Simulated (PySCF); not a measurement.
Geometries of 4 isomers of C5H10O, from PySCF 2.14.0, PBE0-D3(BJ)/def2-SVP geometry optimisation, gas phase. One conformer each, no zero-point energy, no frequencies.

Problem. Which isomer lies lowest at this level?
A.
```xyz
16
angstrom
C      2.041    0.538    0.097
C      0.974   -0.502   -0.153
O      1.232   -1.535   -0.725
C     -0.436   -0.189    0.332
C     -1.382   -1.341    0.047
C     -0.939    1.133   -0.255
H      3.029    0.065    0.034
H      1.915    1.041    1.068
H      1.982    1.314   -0.684
H     -0.345   -0.053    1.428
H     -1.493   -1.492   -1.038
H     -2.377   -1.144    0.473
H     -0.999   -2.283    0.465
H     -0.962    1.087   -1.356
H     -1.963    1.339    0.090
H     -0.312    1.988    0.038
```
B.
```xyz
16
angstrom
C      2.237   -0.676    0.448
C      1.453    0.115    1.190
O      0.242    0.615    0.906
C     -0.381    0.285   -0.330
C     -1.393    1.379   -0.601
C     -1.011   -1.096   -0.259
H      1.962   -1.054   -0.538
H      3.211   -0.964    0.845
H      1.776    0.458    2.179
H      0.389    0.304   -1.124
H     -2.149    1.405    0.199
H     -0.900    2.360   -0.640
H     -1.904    1.204   -1.559
H     -1.495   -1.348   -1.214
H     -0.263   -1.869   -0.037
H     -1.774   -1.118    0.534
```
C.
```xyz
16
angstrom
C      2.479    0.663   -0.239
C      1.303   -0.272   -0.100
O      0.171    0.476    0.263
C     -0.972   -0.283    0.403
C     -1.776   -0.620   -0.820
C     -2.263    0.413    0.164
H      2.661    1.194    0.707
H      3.389    0.108   -0.509
H      2.284    1.415   -1.018
H      1.512   -1.046    0.667
H      1.116   -0.812   -1.050
H     -0.928   -1.035    1.205
H     -2.284   -1.587   -0.872
H     -1.390   -0.250   -1.773
H     -3.114    0.177    0.807
H     -2.188    1.460   -0.138
```
D.
```xyz
16
angstrom
C      0.674   -1.007    0.293
C      1.332    0.317   -0.086
C      0.374    1.471    0.167
O     -0.844    1.296   -0.508
C     -1.517    0.129   -0.112
C     -0.692   -1.122   -0.377
H      0.544   -1.047    1.391
H      1.318   -1.859    0.024
H      2.266    0.474    0.477
H      1.596    0.307   -1.157
H      0.192    1.571    1.259
H      0.795    2.425   -0.185
H     -1.769    0.185    0.970
H     -2.466    0.107   -0.669
H     -1.237   -2.011   -0.021
H     -0.564   -1.235   -1.467
```

Solution. A. That is `C(C(C)=O)(C)C` (methyl isopropyl ketone), 3.6 kcal/mol below the next.

| SMILES | atoms numbered as above | E (Eh) | relative (kcal/mol) | relative (kJ/mol) | dipole (D) |
| --- | --- | --- | --- | --- | --- |
| CC(=O)C(C)C | [CH3:1][C:2](=[O:3])[CH:4]([CH3:5])[CH3:6] | -271.27254 | 0.0 | 0.0 | 2.73 |
| C1CCOCC1 | [CH2:1]1[CH2:2][CH2:3][O:4][CH2:5][CH2:6]1 | -271.26682 | 3.6 | 15.0 | 1.38 |
| C=COC(C)C | [CH2:1]=[CH:2][O:3][CH:4]([CH3:5])[CH3:6] | -271.23735 | 22.1 | 92.4 | 1.02 |
| CCOC1CC1 | [CH3:1][CH2:2][O:3][CH:4]1[CH2:5][CH2:6]1 | -271.22415 | 30.4 | 127.0 | 1.10 |

As drawn, the lowest has a C=O bond, which the highest lacks; the highest has a three-membered ring, which the lowest lacks.

Timing: 4 timed runs behind this (PBE0-D3(BJ)/def2-SVP geometry optimisation; inputs of 16 atoms) took 32 to 90 s of wall time each, on one thread of Arm Neoverse V1 or Arm Neoverse V2 (where recorded). Some hosts were shared, so the times are rough.
